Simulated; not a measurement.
A run for the program: U-CCSD(T)/cc-pVTZ on N2, a point of a bond scan (R = 1.909 Å).

Input:
```yaml
crystal:
  periodic: [false, false, false]
  atoms:
    - {symbol: N, position_ang: [-0.00000000, -0.00000000, -0.54544860]}
    - {symbol: N, position_ang: [0.00000000, 0.00000000, 1.36362150]}
basis:
  gaussian:
    orbitals: cc-pVTZ
correlation: {method: ccsd_t, electrons: outside_noble_gas}
scf: {omitted_lower_state_checks: [cluster_reference]}
magnetization: {spin_polarized: true, initial_magnetization: 0}
```

Output:

```
Functional definition: HF
[...]
these checks for a lower state are left out or cut short: cluster_reference
integrals: 0.04 GiB planned
359 factors; integrals over basis functions are off by at most 7.8e-4 eV
mean field: 0.08 GiB planned
mean field evaluation 1: about -2949.7409 eV, gradient 5.3e0 eV
mean field evaluation 2: about -2949.7437 eV, gradient 5.3e0 eV
mean field evaluation 4: about -2949.9567 eV, gradient 7.0e-1 eV
mean field evaluation 8: about -2949.9611 eV, gradient 1.2e-3 eV
mean field evaluation 16: about -2949.9611 eV, gradient 1.5e-6 eV
mean field evaluation 32: about -2960.2551 eV, gradient 8.6e-6 eV
mean field evaluation 64: about -2949.7409 eV, gradient 5.3e0 eV
mean field evaluation 96: about -2952.3175 eV, gradient 7.0e-6 eV
mean field evaluation 128: about -2957.1039 eV, gradient 4.8e-1 eV
mean field evaluation 160: about -2952.7902 eV, gradient 3.0e0 eV
mean field evaluation 192: about -2954.0389 eV, gradient 1.1e0 eV
mean field evaluation 224: about -2949.9611 eV, gradient 9.6e-5 eV
mean field -2960.25509870 eV, -108.7873683443 hartree, gradient 8.6e-6 eV, S^2 2.654098; 14 other end points of the search recorded, 0 dependent functions left out
2 core orbitals not correlated
reference -2960.25509870 eV, -108.7873683443 hartree; 5, 5 occupied and 53, 53 virtual orbitals, 359 factors
second order -5.77932129 eV of doubles, -0.00000000 eV of singles
coupled cluster: 0.14 GiB planned
cycle   1  -6.44653939 eV  change   -6.7e-1 eV  update   6.8e-2
cycle   2  -6.73947325 eV  change   -2.9e-1 eV  update   3.7e-2
cycle   3  -6.84659717 eV  change   -1.1e-1 eV  update   2.9e-2
cycle   4  -6.93395819 eV  change   -8.7e-2 eV  update   2.0e-2
cycle   5  -6.98063684 eV  change   -4.7e-2 eV  update   1.1e-2
cycle   6  -7.00407614 eV  change   -2.3e-2 eV  update   5.6e-3
cycle   7  -7.00986541 eV  change   -5.8e-3 eV  update   3.8e-3
cycle   8  -7.01504001 eV  change   -5.2e-3 eV  update   2.7e-3
cycle   9  -7.01829435 eV  change   -3.3e-3 eV  update   1.5e-3
cycle  10  -7.01903271 eV  change   -7.4e-4 eV  update   9.2e-4
cycle  11  -7.02012299 eV  change   -1.1e-3 eV  update   5.8e-4
cycle  12  -7.01946502 eV  change    6.6e-4 eV  update   2.8e-4
cycle  13  -7.01946058 eV  change    4.4e-6 eV  update   1.0e-4
cycle  14  -7.01949881 eV  change   -3.8e-5 eV  update   5.3e-5
cycle  15  -7.01958062 eV  change   -8.2e-5 eV  update   3.0e-5
cycle  16  -7.01957252 eV  change    8.1e-6 eV  update   1.8e-5
cycle  17  -7.01957596 eV  change   -3.4e-6 eV  update   1.1e-5
coupled cluster: 0.14 GiB planned
perturbative correction -0.32063009 eV, -0.0117829385 hartree
WARN: the results are in doubt because among natural orbitals full CI differs from the method by -0.194 eV
Total energy: -2967.59530475 eV, -109.0571159414 hartree
In doubt: among natural orbitals full CI differs from the method by -0.194 eV
Checks for a lower state left out: cluster_reference
```

Self-consistency was reached. Its determinant has ⟨S²⟩ = 2.65, a mixture of spin states.

Warnings raised: large difference.

Cost: very roughly 9 core-seconds.
